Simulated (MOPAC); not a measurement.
# C3H4O2 (SMILES OC#CCO) at PM6-D3

What is the adiabatic ionisation energy of C3H4O2 at PM6-D3? 

The calculation is run with MOPAC 23.2.5.

8 further runs of the same task are left out: 8 set aside as unsound or not needed.

**1. The system as given**

C3H4O2: 9 atoms, total charge 0, spin state singlet. SMILES: `OC#CCO`. All atoms were displaced at random from a relaxed shape. The run starts from this shape.

Bond lengths: O1–C2 1.293 Å, C2–C3 1.212 Å, C3–C4 1.448 Å, C4–O5 1.419 Å, O1–H6 0.972 Å, C4–H7 1.082 Å, C4–H8 1.117 Å, O5–H9 0.964 Å. Angles: O1–C2–C3 175.5°, C2–C3–C4 179.4°, C3–C4–O5 113.5°, C2–O1–H6 109.9°, C3–C4–H7 110.5°, C3–C4–H8 109.7°, O5–C4–H7 105.5°, O5–C4–H8 110.8°, C4–O5–H9 107.3°, H7–C4–H8 106.6°.

**2. A structure relaxation at PM6-D3**

Input file run.mop:

```
EF DISP GNORM=0.01 SINGLET GRADIENTS CYCLES=300 MULLIK PM6-D3 AUX(PRECISION=6) T=10M THREADS=1
PM6-D3 optimise

O 1.373176 1 2.220834 1 -0.845464 1
C 0.847595 1 1.129837 1 -0.391614 1
C 0.325704 1 0.088512 1 -0.055137 1
C -0.288909 1 -1.155173 1 0.359383 1
O -1.705956 1 -1.096236 1 0.415224 1
H 1.447675 1 2.875011 1 -0.130626 1
H 0.028465 1 -1.419497 1 1.359487 1
H 0.047599 1 -1.982385 1 -0.311043 1
H -2.009603 1 -0.698835 1 -0.408518 1
```

Command:

```sh
mopac run.mop
```

run.out:

```text
MOPAC v23.2.5
PM6-D3 CALCULATION RESULTS

 *  PM6-D3     - CORRECT DISPERSION USING D3 METHOD
 *  SINGLET    - SPIN STATE DEFINED AS A SINGLET
 *  EF         - USE EF ROUTINE FOR MINIMUM SEARCH
 *  THREADS=1  - MULTI-THREADING NOT USED
 *  CYCLES=    - DO A MAXIMUM OF 300 STEPS
 *  GNORM      - EXIT WHEN GRADIENT NORM DROPS BELOW 0.010
 *  AUX        - OUTPUT AUXILIARY INFORMATION
 *  GRADIENTS  - ALL GRADIENTS TO BE PRINTED
 *  DISP       - PRINT DISPERSION AND HYDROGEN BOND ENERGIES
 *  MULLIK     - THE MULLIKEN ANALYSIS TO BE PERFORMED
EF DISP GNORM=0.01 SINGLET GRADIENTS CYCLES=300 MULLIK PM6-D3 AUX(PRECISION=6) T=10M THREADS=1
 PM6-D3 optimise

   ATOM   CHEMICAL          X               Y               Z
  NUMBER   SYMBOL      (ANGSTROMS)     (ANGSTROMS)     (ANGSTROMS)

     1       O          1.37317600  *   2.22083400  *  -0.84546400  *
     2       C          0.84759500  *   1.12983700  *  -0.39161400  *
     3       C          0.32570400  *   0.08851200  *  -0.05513700  *
     4       C         -0.28890900  *  -1.15517300  *   0.35938300  *
     5       O         -1.70595600  *  -1.09623600  *   0.41522400  *
     6       H          1.44767500  *   2.87501100  *  -0.13062600  *
     7       H          0.02846500  *  -1.41949700  *   1.35948700  *
     8       H          0.04759900  *  -1.98238500  *  -0.31104300  *
     9       H         -2.00960300  *  -0.69883500  *  -0.40851800  *

          CARTESIAN COORDINATES

    NO.       ATOM           X           Y           Z

     1         O          1.3732      2.2208     -0.8455
     2         C          0.8476      1.1298     -0.3916
     3         C          0.3257      0.0885     -0.0551
     4         C         -0.2889     -1.1552      0.3594
     5         O         -1.7060     -1.0962      0.4152
     6         H          1.4477      2.8750     -0.1306
     7         H          0.0285     -1.4195      1.3595
     8         H          0.0476     -1.9824     -0.3110
     9         H         -2.0096     -0.6988     -0.4085

           Empirical Formula: C3 H4 O2  =     9 atoms

      MOLECULAR POINT GROUP   :   C1

 SINGLET STATE CALCULATION

      RHF CALCULATION, NO. OF DOUBLY OCCUPIED LEVELS = 14

          Geometry optimization using EF

          DIAGONAL MATRIX USED AS START HESSIAN

 CYCLE:     1 TIME:   0.008 TIME LEFT: 10.00M  GRAD.:    58.768 HEAT: -25.19452
 CYCLE:     2 TIME:   0.004 TIME LEFT: 10.00M  GRAD.:   117.195 HEAT: -25.36772
 CYCLE:     3 TIME:   0.000 TIME LEFT: 10.00M  GRAD.:    54.091 HEAT: -25.98253
 CYCLE:     4 TIME:   0.004 TIME LEFT: 10.00M  GRAD.:    47.490 HEAT: -26.29289
 CYCLE:     5 TIME:   0.000 TIME LEFT: 10.00M  GRAD.:    27.238 HEAT: -26.63495
 CYCLE:     6 TIME:   0.004 TIME LEFT: 10.00M  GRAD.:    24.661 HEAT: -26.76541
 CYCLE:     7 TIME:   0.000 TIME LEFT: 10.00M  GRAD.:    16.927 HEAT: -26.84171
 CYCLE:     8 TIME:   0.004 TIME LEFT: 10.00M  GRAD.:    19.075 HEAT: -26.89284
 CYCLE:     9 TIME:   0.000 TIME LEFT: 10.00M  GRAD.:     7.748 HEAT: -26.97548
 CYCLE:    10 TIME:   0.000 TIME LEFT: 10.00M  GRAD.:     3.036 HEAT: -26.98975
 CYCLE:    11 TIME:   0.004 TIME LEFT: 10.00M  GRAD.:     3.858 HEAT: -26.99801
 CYCLE:    12 TIME:   0.000 TIME LEFT: 10.00M  GRAD.:     3.028 HEAT: -27.00694
 CYCLE:    13 TIME:   0.004 TIME LEFT: 10.00M  GRAD.:     1.492 HEAT: -27.00886
 CYCLE:    14 TIME:   0.000 TIME LEFT: 10.00M  GRAD.:     1.216 HEAT: -27.00973
 CYCLE:    15 TIME:   0.000 TIME LEFT: 10.00M  GRAD.:     0.856 HEAT: -27.01055
 CYCLE:    16 TIME:   0.004 TIME LEFT: 10.00M  GRAD.:     0.520 HEAT: -27.01133
 CYCLE:    17 TIME:   0.000 TIME LEFT: 10.00M  GRAD.:     0.433 HEAT: -27.01198
 CYCLE:    18 TIME:   0.004 TIME LEFT: 10.00M  GRAD.:     0.369 HEAT: -27.01228
 CYCLE:    19 TIME:   0.000 TIME LEFT: 10.00M  GRAD.:     0.390 HEAT: -27.01265
 CYCLE:    20 TIME:   0.000 TIME LEFT: 10.00M  GRAD.:     0.418 HEAT: -27.01293
 CYCLE:    21 TIME:   0.004 TIME LEFT: 10.00M  GRAD.:     0.392 HEAT: -27.01323
 CYCLE:    22 TIME:   0.000 TIME LEFT: 10.00M  GRAD.:     0.312 HEAT: -27.01347
 CYCLE:    23 TIME:   0.004 TIME LEFT: 10.00M  GRAD.:     0.234 HEAT: -27.01361
 CYCLE:    24 TIME:   0.000 TIME LEFT: 10.00M  GRAD.:     0.265 HEAT: -27.01375
 CYCLE:    25 TIME:   0.004 TIME LEFT: 10.00M  GRAD.:     0.168 HEAT: -27.01384
 CYCLE:    26 TIME:   0.000 TIME LEFT: 10.00M  GRAD.:     0.110 HEAT: -27.01387
 CYCLE:    27 TIME:   0.000 TIME LEFT: 10.00M  GRAD.:     0.103 HEAT: -27.01390
 CYCLE:    28 TIME:   0.004 TIME LEFT: 10.00M  GRAD.:     0.150 HEAT: -27.01396
 CYCLE:    29 TIME:   0.000 TIME LEFT: 10.00M  GRAD.:     0.119 HEAT: -27.01400
 CYCLE:    30 TIME:   0.004 TIME LEFT: 10.00M  GRAD.:     0.139 HEAT: -27.01405
 CYCLE:    31 TIME:   0.000 TIME LEFT: 10.00M  GRAD.:     0.113 HEAT: -27.01411
 CYCLE:    32 TIME:   0.004 TIME LEFT: 10.00M  GRAD.:     0.116 HEAT: -27.01420
 CYCLE:    33 TIME:   0.000 TIME LEFT: 10.00M  GRAD.:     0.093 HEAT: -27.01422
 CYCLE:    34 TIME:   0.000 TIME LEFT: 10.00M  GRAD.:     0.085 HEAT: -27.01424
 CYCLE:    35 TIME:   0.004 TIME LEFT: 10.00M  GRAD.:     0.071 HEAT: -27.01428
 CYCLE:    36 TIME:   0.000 TIME LEFT: 10.00M  GRAD.:     0.083 HEAT: -27.01432
 CYCLE:    37 TIME:   0.004 TIME LEFT: 10.00M  GRAD.:     0.096 HEAT: -27.01436
 CYCLE:    38 TIME:   0.000 TIME LEFT: 10.00M  GRAD.:     0.102 HEAT: -27.01441
 CYCLE:    39 TIME:   0.000 TIME LEFT: 10.00M  GRAD.:     0.087 HEAT: -27.01444
 CYCLE:    40 TIME:   0.004 TIME LEFT: 10.00M  GRAD.:     0.099 HEAT: -27.01447
 CYCLE:    41 TIME:   0.000 TIME LEFT: 10.00M  GRAD.:     0.073 HEAT: -27.01447
 CYCLE:    42 TIME:   0.004 TIME LEFT: 10.00M  GRAD.:     0.051 HEAT: -27.01449
 CYCLE:    43 TIME:   0.000 TIME LEFT: 10.00M  GRAD.:     0.051 HEAT: -27.01450
 CYCLE:    44 TIME:   0.000 TIME LEFT: 10.00M  GRAD.:     0.066 HEAT: -27.01452
 CYCLE:    45 TIME:   0.004 TIME LEFT: 10.00M  GRAD.:     0.059 HEAT: -27.01453
 CYCLE:    46 TIME:   0.000 TIME LEFT: 10.00M  GRAD.:     0.080 HEAT: -27.01453
 CYCLE:    47 TIME:   0.004 TIME LEFT: 10.00M  GRAD.:     0.060 HEAT: -27.01455
 CYCLE:    48 TIME:   0.000 TIME LEFT: 10.00M  GRAD.:     0.064 HEAT: -27.01454
 CYCLE:    49 TIME:   0.000 TIME LEFT: 10.00M  GRAD.:     0.059 HEAT: -27.01456
 CYCLE:    50 TIME:   0.004 TIME LEFT: 10.00M  GRAD.:     0.067 HEAT: -27.01455
 CYCLE:    51 TIME:   0.000 TIME LEFT: 10.00M  GRAD.:     0.045 HEAT: -27.01457
 CYCLE:    52 TIME:   0.004 TIME LEFT: 10.00M  GRAD.:     0.047 HEAT: -27.01455
 CYCLE:    53 TIME:   0.000 TIME LEFT: 10.00M  GRAD.:     0.027 HEAT: -27.01457
 CYCLE:    54 TIME:   0.000 TIME LEFT: 10.00M  GRAD.:     0.024 HEAT: -27.01457
 CYCLE:    55 TIME:   0.004 TIME LEFT: 10.00M  GRAD.:     0.022 HEAT: -27.01457
 CYCLE:    56 TIME:   0.000 TIME LEFT: 10.00M  GRAD.:     0.023 HEAT: -27.01457
 CYCLE:    57 TIME:   0.004 TIME LEFT: 10.00M  GRAD.:     0.023 HEAT: -27.01457
 CYCLE:    58 TIME:   0.000 TIME LEFT: 10.00M  GRAD.:     0.023 HEAT: -27.01457
 CYCLE:    59 TIME:   0.004 TIME LEFT: 10.00M  GRAD.:     0.039 HEAT: -27.01456
 CYCLE:    60 TIME:   0.000 TIME LEFT: 10.00M  GRAD.:     0.022 HEAT: -27.01457

 HEAT OF FORMATION IS ESSENTIALLY STATIONARY

 -------------------------------------------------------------------------------
 EF DISP GNORM=0.01 SINGLET GRADIENTS CYCLES=300 MULLIK PM6-D3 AUX(PRECISION=6) T=10M THREADS=1
 PM6-D3 optimise

     GEOMETRY OPTIMISED USING EIGENVECTOR FOLLOWING (EF).
     SCF FIELD WAS ACHIEVED

                              PM6-D3 CALCULATION

          FINAL HEAT OF FORMATION =        -27.01457 KCAL/MOL =    -113.02895 KJ/MOL

          TOTAL ENERGY            =     -23128.08501 KCAL/MOL = ELECTRONIC ENERGY + CORE-CORE REPULSION
          ENERGY OF ATOMS         =      23090.09658 KCAL/MOL
                              SUM =        -37.98844 KCAL/MOL
          DISPERSION ENERGY       =         -1.02501 KCAL/MOL
          H-BOND ENERGY           =         -0.00112 KCAL/MOL
                              SUM =        -39.01457 KCAL/MOL = FINAL HEAT OF FORMATION

     *    WARNING - An energy term is incorrect or missing!

     *    FINAL HEAT OF FORMATION     =    -27.01457 KCAL/MOL
     *    SUM OF CONTRIBUTIONS TO HoF =    -39.01457 KCAL/MOL
     *                     DIFFERENCE =     12.00000 KCAL/MOL

          TOTAL ENERGY            =      -1002.92869 EV
          ELECTRONIC ENERGY       =      -2897.57542 EV
          CORE-CORE REPULSION     =       1894.64673 EV
          COSMO AREA              =        109.18 SQUARE ANGSTROMS
          COSMO VOLUME            =         89.65 CUBIC ANGSTROMS

          GRADIENT NORM           =          0.02240          =       0.00747 PER ATOM
          IONIZATION POTENTIAL    =         10.232473 EV
          HOMO LUMO ENERGIES (EV) =        -10.232  0.995
          NO. OF FILLED LEVELS    =         14
          MOLECULAR WEIGHT        =         72.0634         POINT GROUP:  C1

          MOLECULAR DIMENSIONS (Angstroms)

            Atom       Atom       Distance
            H     8    H     6     5.11396
            H     9    H     7     2.84017
            O     5    O     1     2.39909

          SCF CALCULATIONS        =         63

          WALL-CLOCK TIME         =      0.117 SECONDS
          COMPUTATION TIME        =      0.118 SECONDS

       FINAL  POINT  AND  DERIVATIVES

   PARAMETER     ATOM    TYPE            VALUE        GRADIENT
      1          1  O    CARTESIAN X     1.376219      0.003957  KCAL/ANGSTROM
      2          1  O    CARTESIAN Y     2.222103     -0.008067  KCAL/ANGSTROM
      3          1  O    CARTESIAN Z    -0.856122     -0.012944  KCAL/ANGSTROM
      4          2  C    CARTESIAN X     0.827104      0.001113  KCAL/ANGSTROM
      5          2  C    CARTESIAN Y     1.129301     -0.002542  KCAL/ANGSTROM
      6          2  C    CARTESIAN Z    -0.387413     -0.005282  KCAL/ANGSTROM
      7          3  C    CARTESIAN X     0.342440      0.000567  KCAL/ANGSTROM
      8          3  C    CARTESIAN Y     0.076603     -0.000567  KCAL/ANGSTROM
      9          3  C    CARTESIAN Z    -0.046433      0.001916  KCAL/ANGSTROM
     10          4  C    CARTESIAN X    -0.263854     -0.002673  KCAL/ANGSTROM
     11          4  C    CARTESIAN Y    -1.166555      0.003664  KCAL/ANGSTROM
     12          4  C    CARTESIAN Z     0.358113      0.008151  KCAL/ANGSTROM
     13          5  O    CARTESIAN X    -1.699269     -0.002508  KCAL/ANGSTROM
     14          5  O    CARTESIAN Y    -1.084466      0.005511  KCAL/ANGSTROM
     15          5  O    CARTESIAN Z     0.406625      0.004811  KCAL/ANGSTROM
     16          6  H    CARTESIAN X     1.436501      0.001107  KCAL/ANGSTROM
     17          6  H    CARTESIAN Y     2.912824     -0.000500  KCAL/ANGSTROM
     18          6  H    CARTESIAN Z    -0.120671     -0.004399  KCAL/ANGSTROM
     19          7  H    CARTESIAN X    -0.001697     -0.001295  KCAL/ANGSTROM
     20          7  H    CARTESIAN Y    -1.439377      0.003542  KCAL/ANGSTROM
     21          7  H    CARTESIAN Z     1.405622      0.003270  KCAL/ANGSTROM
     22          8  H    CARTESIAN X     0.016084     -0.000139  KCAL/ANGSTROM
     23          8  H    CARTESIAN Y    -1.995492     -0.000418  KCAL/ANGSTROM
     24          8  H    CARTESIAN Z    -0.329035      0.004517  KCAL/ANGSTROM
     25          9  H    CARTESIAN X    -2.049045     -0.000128  KCAL/ANGSTROM
     26          9  H    CARTESIAN Y    -0.673355     -0.000623  KCAL/ANGSTROM
     27          9  H    CARTESIAN Z    -0.410057     -0.000040  KCAL/ANGSTROM

   ATOM   CHEMICAL          X               Y               Z
  NUMBER   SYMBOL      (ANGSTROMS)     (ANGSTROMS)     (ANGSTROMS)

     1       O          1.37621852  *   2.22210271  *  -0.85612174  *
     2       C          0.82710392  *   1.12930057  *  -0.38741298  *
     3       C          0.34244007  *   0.07660276  *  -0.04643281  *
     4       C         -0.26385431  *  -1.16655460  *   0.35811319  *
     5       O         -1.69926897  *  -1.08446622  *   0.40662452  *
     6       H          1.43650141  *   2.91282362  *  -0.12067105  *
     7       H         -0.00169689  *  -1.43937706  *   1.40562203  *
     8       H          0.01608356  *  -1.99549218  *  -0.32903547  *
     9       H         -2.04904493  *  -0.67335493  *  -0.41005690  *

                             CARTESIAN COORDINATES

   1    O        1.376218517     2.222102712    -0.856121737
   2    C        0.827103924     1.129300573    -0.387412984
   3    C        0.342440067     0.076602756    -0.046432812
   4    C       -0.263854310    -1.166554597     0.358113193
   5    O       -1.699268971    -1.084466223     0.406624525
   6    H        1.436501412     2.912823618    -0.120671051
   7    H       -0.001696889    -1.439377058     1.405622034
   8    H        0.016083565    -1.995492176    -0.329035472
   9    H       -2.049044927    -0.673354934    -0.410056896

           Empirical Formula: C3 H4 O2  =     9 atoms

      MOLECULAR POINT GROUP   :   C1

                  EIGENVALUES
 -32.10497 -29.89675 -27.16474 -24.99248 -20.77267 -18.46904 -16.57091 -16.05090
 -15.64348 -14.68221 -13.12309 -11.20120 -10.49047 -10.23247   0.99496   1.04643
   1.60872   2.86566   3.97678   4.58956   5.06120   5.16492   5.71996   6.11496

              NET ATOMIC CHARGES AND DIPOLE CONTRIBUTIONS

  ATOM NO.   TYPE          CHARGE      No. of ELECS.   s-Pop       p-Pop
    1          O          -0.341169        6.3412     1.80213     4.53904
    2          C           0.128599        3.8714     1.04849     2.82291
    3          C          -0.277624        4.2776     1.11549     3.16213
    4          C           0.101635        3.8984     1.07057     2.82779
    5          O          -0.544883        6.5449     1.82333     4.72155
    6          H           0.333354        0.6666     0.66665
    7          H           0.157173        0.8428     0.84283
    8          H           0.130866        0.8691     0.86913
    9          H           0.312049        0.6880     0.68795
 DIPOLE           X         Y         Z       TOTAL
 POINT-CHG.     1.355     0.537     0.383     1.507
 HYBRID        -0.006     0.952    -0.324     1.006
 SUM            1.349     1.488     0.058     2.010

          ATOMIC ORBITAL ELECTRON POPULATIONS

     Atom    s        px        py        pz
    1  O   1.80213   1.77143   1.31327   1.45434
    2  C   1.04849   0.92119   0.88847   1.01324
    3  C   1.11549   1.13320   1.01464   1.01429
    4  C   1.07057   0.76093   0.95446   1.11241
    5  O   1.82333   1.29806   1.87163   1.55186
    6  H   0.66665
    7  H   0.84283
    8  H   0.86913
    9  H   0.68795

           MULLIKEN POPULATION ANALYSIS

        MULLIKEN POPULATIONS AND CHARGES

      NO.  ATOM   POPULATION      CHARGE
        1    O     6.388560     -0.388560
        2    C     3.871162      0.128838
        3    C     4.271279     -0.271279
        4    C     3.958230      0.041770
        5    O     6.585307     -0.585307
        6    H     0.640068      0.359932
        7    H     0.798439      0.201561
        8    H     0.828478      0.171522
        9    H     0.658479      0.341521

          Chemical-Potential Equalization

          Energy                    =  -0.9500372268138354   kcal/mol
          Pot(1)                    =   0.0048419126831226   eV
          Dipole correction(1)      =   0.0011787004199820   au

 *                    *
 * JOB ENDED NORMALLY *
 *                    *

 TOTAL JOB TIME:             0.12 SECONDS

 == MOPAC DONE ==
```

Run time: 0.14 s. Hardware: 1 thread of Arm Neoverse N1, shared host.

The path in brief:

```csv
step,energy from the first frame kept (eV),largest force (eV/Å)
0,0.0000,1.4194
3,-0.0476,1.4679
6,-0.0714,0.3965
9,-0.0778,0.0686
12,-0.0787,0.0330
15,-0.0788,0.0115
18,-0.0788,0.0098
21,-0.0789,0.0056
24,-0.0789,0.0041
27,-0.0789,0.0036
30,-0.0789,0.0021
33,-0.0789,0.0018
36,-0.0789,0.0027
39,-0.0789,0.0025
42,-0.0789,0.0012
45,-0.0789,0.0016
48,-0.0789,0.0011
51,-0.0789,0.0014
54,-0.0789,0.0007
57,-0.0789,0.0007
59,-0.0789,0.0007
```

After the run. Bond lengths: O1–C2 1.310 Å, C2–C3 1.208 Å, C3–C4 1.441 Å, C4–O5 1.439 Å, O1–H6 1.011 Å, C4–H7 1.114 Å, C4–H8 1.113 Å, O5–H9 0.979 Å. Angles: O1–C2–C3 175.1°, C2–C3–C4 178.8°, C3–C4–O5 112.3°, C2–O1–H6 109.6°, C3–C4–H7 112.1°, C3–C4–H8 111.3°, O5–C4–H7 102.5°, O5–C4–H8 108.3°, C4–O5–H9 110.6°, H7–C4–H8 109.8°.

(Continued in part 2 of 2.)
